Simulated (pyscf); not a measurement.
Structures and frequencies: ωB97X-D3(BJ)/def2-SVP in PySCF. MP2 and CC: frozen core, UHF for open shells. ΔMP2 is the change of the MP2 total energy from the triple- to the quadruple-zeta basis.

Question: PBE/def2-TZVP puts the barrier of `[NH2][SiH2][OH]` + `[FH]` → `[OH][SiH2][F]` + `[NH3]` (four-centre exchange; singlet surface; N–Si, F–H broken, F–Si, H–N formed) at -2.1 kcal/mol and the reaction energy at -21.7 kcal/mol, from the separated reactants. What do M06-2X/def2-TZVP, ωB97M-D3(BJ)/def2-TZVP, CCSD(T)/def2-TZVPP + ΔMP2(QZVPP) give on the same structures?

Answer: M06-2X: ΔE‡ = 3.2 kcal/mol, ΔE = -21.5 kcal/mol; ωB97M-D3(BJ): ΔE‡ = 1.8 kcal/mol, ΔE = -21.8 kcal/mol; CCSD(T): ΔE‡ = 5.4 kcal/mol, ΔE = -21.0 kcal/mol. PBE's barrier lies under all of them, by 3.9 to 7.5 kcal/mol. Its reaction energy lies within 0.7 kcal/mol of all of them. Low barriers are usual for a GGA, whose delocalisation error favours stretched bonds. On the reactant side the descent ends in a bound adduct, 12.7 kcal/mol under the separated species and 14.5 kcal/mol under the saddle at ωB97X-D3(BJ)/def2-TZVP. On the product side the descent ends in an adduct with a N–Si contact (not fully relaxed), 4.6 kcal/mol over the separated species and 18.4 kcal/mol under the saddle at ωB97X-D3(BJ)/def2-TZVP. At PBE the saddle lies under the separated reactants, which points to a path from their complex (located at ωB97X-D3(BJ) alone). What is counted as broken (N–Si) persists as a longer contact in the product adduct; parting that adduct is a step of its own. At ωB97X-D3(BJ) the barrier from the zero used here is 1.8 kcal/mol. This is the saddle that the search found; another between the same sides may lie lower. The CCSD(T) − MP2 part came from the unnamed code, without density fitting, on the same reference.
